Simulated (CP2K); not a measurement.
**CH4SSi (SMILES C[Si]S) at MPW1K/3-21G (lebedev grid 194, ngrids 4, radial grid 75, ri exchange RHO)**

Aim: the energy change on altering one bond length of CH4SSi at MPW1K/3-21G (lebedev grid 194, ngrids 4, radial grid 75, ri exchange RHO), from 2 runs. 

The calculation is run with CP2K 2026.2.

3 further runs of the same task are left out: 3 set aside as unsound or not needed.

### Step 1. The system as given

The species is CH4SSi (7 atoms), meant as a singlet with charge 0. SMILES: `C[Si]S`. The coordinates come from a PBE0-D4/def2-TZVP relaxation. This is one conformer, not always the lowest.

Bond lengths: C1–Si2 1.900 Å, Si2–S3 2.131 Å, C1–H4 1.092 Å, C1–H5 1.099 Å, C1–H6 1.093 Å, S3–H7 1.344 Å. Angles: C1–Si2–S3 95.9°, Si2–C1–H4 116.0°, Si2–C1–H5 106.7°, Si2–C1–H6 110.2°, Si2–S3–H7 96.6°, H4–C1–H5 107.8°, H4–C1–H6 109.3°, H5–C1–H6 106.4°.

### Step 2. The energy at MPW1K/3-21G (lebedev grid 194, ngrids 4, radial grid 75, ri exchange RHO)

File calc.inp:

```
&GLOBAL
 PROJECT_NAME calc
 RUN_TYPE ENERGY
 PRINT_LEVEL MEDIUM
&END GLOBAL

&FORCE_EVAL
 METHOD QUICKSTEP
 &DFT
  BASIS_SET_FILE_NAME ./3_21g.basis
  POTENTIAL_FILE_NAME POTENTIAL
  AUTO_BASIS RI_HFX MEDIUM
  CHARGE 0
  MULTIPLICITY 1
  ! Quickstep
  &QS
   METHOD GAPW
   EPS_DEFAULT 1.0E-10
  &END QS
  &MGRID
   CUTOFF 280
   REL_CUTOFF 40
   NGRIDS 4
  &END MGRID
  ! isolated system
  &POISSON
   PERIODIC NONE
   POISSON_SOLVER WAVELET
  &END POISSON
  ! SCF settings
  &SCF
   SCF_GUESS ATOMIC
   EPS_SCF 5.0E-07
   MAX_SCF 100
   ADDED_MOS 3
   &DIAGONALIZATION
    ALGORITHM STANDARD
   &END DIAGONALIZATION
   &MIXING
    METHOD DIRECT_P_MIXING
    ALPHA 0.4
   &END MIXING
  &END SCF
  ! functional
  &XC
   &XC_FUNCTIONAL
    &HYB_GGA_XC_MPW1K
    &END HYB_GGA_XC_MPW1K
   &END XC_FUNCTIONAL
   &HF
    FRACTION 0.428
    &SCREENING
     EPS_SCHWARZ 1.0E-09
     SCREEN_ON_INITIAL_P F
    &END SCREENING
    &INTERACTION_POTENTIAL
     POTENTIAL_TYPE COULOMB
    &END INTERACTION_POTENTIAL
    &MEMORY
     MAX_MEMORY 1050
    &END MEMORY
    &RI
     RI_FLAVOR RHO
    &END RI
   &END HF
  &END XC
  ! extra output
  &PRINT
   &MOMENTS
    PERIODIC F
    REFERENCE COM
    MAX_MOMENT 1
   &END MOMENTS
   &MO ON
    ENERGIES T
    OCCUPATION_NUMBERS T
    NDIGITS 6
    &EACH
     QS_SCF 0
    &END EACH
    ADD_LAST NUMERIC
   &END MO
   &HIRSHFELD OFF
   &END HIRSHFELD
  &END PRINT
 &END DFT
 &SUBSYS
  ! vacuum box
  &CELL
   ABC [angstrom] 11 11 11
   PERIODIC NONE
  &END CELL
  &COORD
   UNIT bohr
   C     -1.5739529     1.1714412    -0.4900060
   Si     0.9913503     0.4189523     1.9074896
   S      2.5093673    -2.7359455    -0.0827700
   H     -2.2353570    -0.4129052    -1.6349910
   H     -0.7870709     2.5979955    -1.7770984
   H     -3.1872121     2.0582897     0.4478651
   H      4.3983376    -3.2265184     1.5427724
  &END COORD
  &TOPOLOGY
   &CENTER_COORDINATES
   &END CENTER_COORDINATES
  &END TOPOLOGY
  &KIND C
   BASIS_SET 3-21G
   POTENTIAL ALL
   LEBEDEV_GRID 194
   RADIAL_GRID 75
  &END KIND
  &KIND Si
   BASIS_SET 3-21G
   POTENTIAL ALL
   LEBEDEV_GRID 194
   RADIAL_GRID 75
  &END KIND
  &KIND S
   BASIS_SET 3-21G
   POTENTIAL ALL
   LEBEDEV_GRID 194
   RADIAL_GRID 75
  &END KIND
  &KIND H
   BASIS_SET 3-21G
   POTENTIAL ALL
   LEBEDEV_GRID 194
   RADIAL_GRID 75
  &END KIND
 &END SUBSYS
&END FORCE_EVAL
```

On the command line:

```console
OMP_NUM_THREADS=1 cp2k.psmp calc.inp > calc.out
```

Output (excerpt; [...] marks lines left out):

```text
CP2K| version string:                                       CP2K version 2026.2
[...]
 GLOBAL| Method name                                                        CP2K
[...]
 GLOBAL| Run type                                                         ENERGY
[...]
 DFT| Spin restricted Kohn-Sham (RKS) calculation                            RKS
 DFT| Multiplicity                                                             1
[...]
 DFT| Charge                                                                   0
[...]
 FUNCTIONAL| HYB_GGA_XC_MPW1K:
[...]
 QS| Method:                                                                GAPW
[...]
 QS| Density cutoff [a.u.]:                                                140.0
[...]
 QS| Relative density cutoff [a.u.]:                                        20.0
[...]
                             - Atoms:                                          7
[...]
                             - Spherical basis functions:                     43
[...]
 Number of electrons:                                                         40
[...]
     1 P_Mix/Diag. 0.40E+00    1.7     0.49647371      -724.8423322087 -7.25E+02
[...]
    13 DIIS/Diag.  0.43E-06    1.3     0.00000043      -724.4674655745  8.26E-10
  *** SCF run converged in    13 steps ***
[...]
  Overlap energy of the core charge distribution:               0.00000264381512
  Self energy of the core charge distribution:               -332.35854182809635
  Core Hamiltonian energy:                                   -391.75620548091138
  Hartree energy:                                              94.72625375780905
  Exchange-correlation energy:                                 -9.11209294173171
  Hartree-Fock Exchange energy:                               -22.18892174926989
[...]
                     Mulliken Population Analysis
 #  Atom  Element  Kind  Atomic population                           Net charge
       1     C        1          7.131790                             -1.131790
       2     Si       2         13.327290                              0.672710
       3     S        3         16.437272                             -0.437272
       4     H        4          0.734352                              0.265648
       5     H        4          0.740848                              0.259152
       6     H        4          0.745434                              0.254566
       7     H        4          0.883014                              0.116986
 # Total charge                             40.000000                 -0.000000
[...]
  Dipole moment [Debye]
    X= -0.4671803E+00 Y=  0.9436688E+00 Z=  0.4074095E+00  Total=      1.1290486
 ENERGY| Total FORCE_EVAL ( QS ) energy [hartree]           -724.467465574534003
[...]
```

It took 19 s on 1 thread of Arm Neoverse V2, shared host; peak memory 0.82 GiB.

### Step 3. The distorted shape

File run.inp:

```
&global
   project_name run
   run_type ENERGY
   print_level MEDIUM
&end global
&force_eval
   method QUICKSTEP
   &dft
      basis_set_file_name ./3_21g.basis
      potential_file_name POTENTIAL
      auto_basis RI_HFX MEDIUM
      # Quickstep
      &qs
         method GAPW
         eps_default 1.0E-10
      &end qs
      # real-space grids
      &mgrid
         cutoff 280
         rel_cutoff 40
         ngrids 4
      &end mgrid
      # isolated system
      &poisson
         periodic NONE
         poisson_solver WAVELET
      &end poisson
      # SCF settings
      &scf
         scf_guess ATOMIC
         eps_scf 5.0E-07
         max_scf 100
         added_mos 3
         &diagonalization
            algorithm STANDARD
         &end diagonalization
         &mixing
            method DIRECT_P_MIXING
            alpha 0.4
         &end mixing
      &end scf
      &xc
         &xc_functional
            &hyb_gga_xc_mpw1k
            &end hyb_gga_xc_mpw1k
         &end xc_functional
         &hf
            fraction 0.428
            &screening
               eps_schwarz 1.0E-09
            &end screening
            &memory
               max_memory 1050
            &end memory
            &ri
               ri_flavor RHO
            &end ri
         &end hf
      &end xc
      # extra output
      &print
         &moments
            periodic F
            reference COM
            max_moment 1
         &end moments
         &mo ON
            energies T
            occupation_numbers T
            ndigits 6
            &each
               qs_scf 0
            &end each
            add_last NUMERIC
         &end mo
         &hirshfeld OFF
         &end hirshfeld
      &end print
   &end dft
   # structure
   &subsys
      # box in angstrom
      &cell
         abc 11.1 11.1 11.1
         periodic NONE
      &end cell
      &coord
         UNIT bohr
         C     -1.7628745     1.2205042    -0.6525829
         Si     0.8024287     0.4680152     1.7449126
         S      2.3204457    -2.6868825    -0.2453469
         H     -2.4242786    -0.3638422    -1.7975680
         H     -0.9759925     2.6470584    -1.9396754
         H     -3.3761337     2.1073527     0.2852882
         H      4.3983376    -3.2265184     1.5427724
      &end coord
      &topology
         &center_coordinates
         &end center_coordinates
      &end topology
      &kind C
         basis_set 3-21G
         potential ALL
         lebedev_grid 194
         radial_grid 75
      &end kind
      &kind Si
         basis_set 3-21G
         potential ALL
         lebedev_grid 194
         radial_grid 75
      &end kind
      &kind S
         basis_set 3-21G
         potential ALL
         lebedev_grid 194
         radial_grid 75
      &end kind
      &kind H
         basis_set 3-21G
         potential ALL
         lebedev_grid 194
         radial_grid 75
      &end kind
   &end subsys
&end force_eval
```

On the command line:

```console
OMP_NUM_THREADS=1 cp2k.psmp -i run.inp > run.out 2>&1
```

Output (excerpt; [...] marks lines left out):

```text
CP2K| version string:                                       CP2K version 2026.2
[...]
 GLOBAL| Method name                                                        CP2K
[...]
 GLOBAL| Run type                                                         ENERGY
[...]
 DFT| Spin restricted Kohn-Sham (RKS) calculation                            RKS
 DFT| Multiplicity                                                             1
[...]
 DFT| Charge                                                                   0
[...]
 FUNCTIONAL| HYB_GGA_XC_MPW1K:
[...]
 QS| Method:                                                                GAPW
[...]
 QS| Density cutoff [a.u.]:                                                140.0
[...]
 QS| Relative density cutoff [a.u.]:                                        20.0
[...]
                             - Atoms:                                          7
[...]
                             - Spherical basis functions:                     43
[...]
 Number of electrons:                                                         40
[...]
     1 P_Mix/Diag. 0.40E+00    1.7     0.49634026      -724.7706749604 -7.25E+02
[...]
    13 DIIS/Diag.  0.61E-06    1.3     0.00000042      -724.4626191754  7.54E-10
  *** SCF run converged in    13 steps ***
[...]
  Overlap energy of the core charge distribution:               0.00000235478342
  Self energy of the core charge distribution:               -332.35854182809635
  Core Hamiltonian energy:                                   -391.84213469772516
  Hartree energy:                                              94.80624114474320
  Exchange-correlation energy:                                 -9.09270751101895
  Hartree-Fock Exchange energy:                               -22.17089043451007
[...]
  Dipole moment [Debye]
    X= -0.5133102E+00 Y=  0.9563291E+00 Z=  0.3689846E+00  Total=      1.1463867
 ENERGY| Total FORCE_EVAL ( QS ) energy [hartree]           -724.462619175359691
[...]
```

Run time: 19 s. Hardware: 1 thread of Arm Neoverse V2, shared host; peak memory 0.83 GiB.

### Step 4. Summary of results

Level: MPW1K/3-21G (lebedev grid 194, ngrids 4, radial grid 75, ri exchange RHO).

| quantity | value |
| --- | --- |
| first shape: total energy | -724.46747 Eh |
| first shape: dipole moment | 1.13 D |
| first shape: HOMO energy | -7.32 eV |
| first shape: LUMO energy | -1.76 eV |
| first shape: HOMO–LUMO gap | 5.56 eV |
| distorted shape: total energy | -724.46262 Eh |
| distorted shape: dipole moment | 1.15 D |
| distorted shape: HOMO energy | -7.31 eV |
| distorted shape: LUMO energy | -1.75 eV |
| distorted shape: HOMO–LUMO gap | 5.55 eV |
| energy change with the S3–H7 bond stretched from 1.344 to 1.478 Å | 0.132 eV |

What this shows: With the S3–H7 bond stretched from 1.344 to 1.478 Å the energy rises by 0.13 eV (3.0 kcal/mol). The first shape isn't relaxed at this level, so the change isn't measured from a minimum.
